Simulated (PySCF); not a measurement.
**One shape, several levels: C3H5F (SMILES FC1CC1)**

Wanted: a comparison of 6 runs (CCSD(T)/STO-3G, CCSD(T)/3-21G, CCSD(T)/6-31G, CCSD(T)/6-31G*, CCSD(T)/6-31G**, CCSD(T)/6-311G**) of C3H5F. The job is set up through a Python script.

Program for the calculation: PySCF 2.14.0.

### Step 1. The structure to begin with

C3H5F has 9 atoms, charge 0, and is taken as a singlet. As SMILES, `FC1CC1`. The shape is that of a PBE0-D4/def2-TZVP optimisation.

Bond lengths: F1–C2 1.365 Å, C2–C3 1.482 Å, C2–C4 1.482 Å, C3–C4 1.511 Å, C2–H5 1.084 Å, C3–H6 1.083 Å, C3–H7 1.083 Å, C4–H8 1.083 Å, C4–H9 1.083 Å. Some angles: F1–C2–C3 117.6°, F1–C2–C4 117.6°, C3–C2–C4 61.3°, C2–C3–C4 59.3°, C2–C4–C3 59.3°, F1–C2–H5 111.4°, C3–C2–H5 120.4°, C4–C2–H5 120.4°, C2–C3–H6 116.4°, C2–C3–H7 118.6°.

### Step 2. A single-point energy at CCSD(T)/STO-3G (run 1)

Input file job.py:

```python
from pyscf import gto, cc

mol = gto.M(
    atom='''
F     -0.555700    -0.460700    -1.772400
C     -0.369400     0.309400    -0.660400
C      0.877200     0.104900     0.114500
C     -0.453900    -0.359800     0.659300
H     -0.773500     1.305700    -0.797600
H      1.548700    -0.662700    -0.248500
H      1.359700     0.967300     0.557000
H     -0.638700    -1.426500     0.646700
H     -0.905900     0.176300     1.484200
''',
    charge=0,
    verbose=3,
    max_memory=1860,
    basis='sto-3g',
)

hf = mol.RHF()
hf.conv_tol = 1e-10
hf.kernel()
if not hf.converged:
    hf = hf.newton().run(hf.mo_coeff, hf.mo_occ)

mycc = cc.CCSD(hf, frozen=4)
mycc.kernel()
e_t = mycc.ccsd_t()
e_final = mycc.e_tot + e_t
print('E = %.10f Eh' % e_final)
```

On the command line:

```sh
$ OMP_NUM_THREADS=1 python job.py
```

Log:

```text
converged SCF energy = -213.115699270992
E(CCSD) = -213.3346601890118  E_corr = -0.218960918019817
CCSD(T) correction = -0.002360510031077
E = -213.3370206990 Eh
```

Run time: 1.1 s. Hardware: 1 thread of AMD EPYC 9R14 (Zen 4), shared host; peak memory 0.12 GiB.

### Step 3. The energy at CCSD(T)/3-21G (run 2)

Input file calc.py:

```python
from pyscf import gto, scf, cc

mol = gto.M(
    atom=[
    ('F', (-0.555700, -0.460700, -1.772400)),
    ('C', (-0.369400, 0.309400, -0.660400)),
    ('C', (0.877200, 0.104900, 0.114500)),
    ('C', (-0.453900, -0.359800, 0.659300)),
    ('H', (-0.773500, 1.305700, -0.797600)),
    ('H', (1.548700, -0.662700, -0.248500)),
    ('H', (1.359700, 0.967300, 0.557000)),
    ('H', (-0.638700, -1.426500, 0.646700)),
    ('H', (-0.905900, 0.176300, 1.484200)),
],
    verbose=3,
    max_memory=1860,
    basis='3-21g',
)

mf = scf.RHF(mol)
mf.conv_tol = 1e-10
mf.kernel()
if not mf.converged:
    mf = mf.newton().run(mf.mo_coeff, mf.mo_occ)

mycc = cc.CCSD(mf, frozen=4)
mycc.kernel()
e_t = mycc.ccsd_t()
energy = mycc.e_tot + e_t
print('E = %.10f Eh' % energy)
```

On the command line:

```sh
$ OMP_NUM_THREADS=1 python calc.py
```

Log:

```text
converged SCF energy = -214.714998776889
E(CCSD) = -215.1282978149214  E_corr = -0.4132990380324255
CCSD(T) correction = -0.00947555300158567
E = -215.1377733679 Eh
```

It took 1.4 s on 1 thread of AMD EPYC 9R14 (Zen 4), shared host; peak memory 0.14 GiB.

Runs 3 to 5 aren't shown in full; the table further down has their settings and results.

### Step 4. A single-point energy at CCSD(T)/6-311G(d,p) (run 6)

Input file calc.py:

```python
from pyscf import gto, scf, cc

molecule = gto.Mole()
molecule.atom = '''
F   -0.555700  -0.460700  -1.772400
C   -0.369400   0.309400  -0.660400
C    0.877200   0.104900   0.114500
C   -0.453900  -0.359800   0.659300
H   -0.773500   1.305700  -0.797600
H    1.548700  -0.662700  -0.248500
H    1.359700   0.967300   0.557000
H   -0.638700  -1.426500   0.646700
H   -0.905900   0.176300   1.484200
'''
molecule.max_memory = 1860
molecule.verbose = 4
molecule.basis = '6-311g**'
molecule.charge = 0
molecule.build()

mf = scf.RHF(molecule)
mf.conv_tol = 1e-10
mf.kernel()
if not mf.converged:
    mf = mf.newton().run(mf.mo_coeff, mf.mo_occ)

mycc = cc.CCSD(mf, frozen=4)
mycc.kernel()
e_t = mycc.ccsd_t()
etot = mycc.e_tot + e_t
print('E(%s) = %.9f' % ('CCSD(T)', etot))
```

On the command line:

```sh
$ OMP_NUM_THREADS=1 python calc.py
```

Log:

```text
PySCF version 2.14.0

[... 63 lines left out ...]
converged SCF energy = -215.963460843283
[... 12 lines left out ...]
Init t2, MP2 energy = -216.602834134907  E_corr(MP2) -0.639373291624367
[... 10 lines left out ...]
CCSD converged
[... 2 lines left out ...]
E(CCSD(T)) = -216.656596282
```

It took 23 s on 1 thread of AMD EPYC 9R14 (Zen 4), shared host; peak memory 0.72 GiB.

### Step 5. The series

| run | level | energy (Eh) | dipole moment (D) of the reference | HOMO energy (eV) | LUMO energy (eV) | wall time |
| --- | --- | --- | --- | --- | --- | --- |
| 1 | CCSD(T)/STO-3G | -213.337021 | 1.11 | -9.66 | 13.34 | 1.1 s |
| 2 | CCSD(T)/3-21G | -215.137773 | 1.99 | -11.60 | 6.90 | 1.4 s |
| 3 | CCSD(T)/6-31G | -216.254578 | 2.27 | -11.72 | 6.33 | 1.5 s |
| 4 | CCSD(T)/6-31G* (spherical functions) | -216.503804 | 1.84 | -11.53 | 6.50 | 4.5 s |
| 5 | CCSD(T)/6-31G** (spherical functions) | -216.546047 | 1.85 | -11.52 | 6.50 | 9.3 s |
| 6 | CCSD(T)/6-311G** | -216.656596 | 1.94 | -11.65 | 4.29 | 23 s |

### Step 6. What came out

```
                                          quantity          value
                               run 6: total energy  -216.65660 Eh
       run 6: dipole moment (Hartree–Fock density)         1.94 D
        run 6: HOMO energy (Hartree–Fock orbitals)      -11.65 eV
        run 6: LUMO energy (Hartree–Fock orbitals)        4.29 eV
      run 6: HOMO–LUMO gap (Hartree–Fock orbitals)       15.94 eV
run 6: correlation energy (4 core orbitals frozen)     -693.1 mEh
                             run 6: (T) correction     -21.44 mEh
                              run 6: T1 diagnostic          0.009
```

What this shows: In run 1 the basis is minimal, so the values are rough. All runs together took 40 s, the longest 23 s.
